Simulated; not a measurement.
How the smallest direct gap on the k points sampled of zinc-blende ZnSe moves with the method

No measured gap is used here.

### Question
Put these levels in order of the smallest direct gap on the k points sampled that they give for zinc-blende ZnSe, smallest first: LDA, PBE0+SOC, RPBE, dielectric-dependent PBE hybrid, r²SCAN+SOC.

### Answer
LDA (1.03 eV), RPBE (1.46 eV), r²SCAN+SOC (1.74 eV), dielectric-dependent PBE hybrid (2.22 eV), PBE0+SOC (2.87 eV)

Computed values are for a static lattice. Spin–orbit coupling is included only where a level's name says +SOC; with heavier elements it mostly lowers gaps and can invert bands.  The dielectric-dependent PBE hybrid took an exact-exchange fraction of 0.138 (1/ε∞ as computed). Values are at the measured cell. Cutoffs and k meshes differ between the levels. The program's density-functional and Hartree–Fock values are scalar-relativistic unless marked +SOC, with PAW data made under PBE.
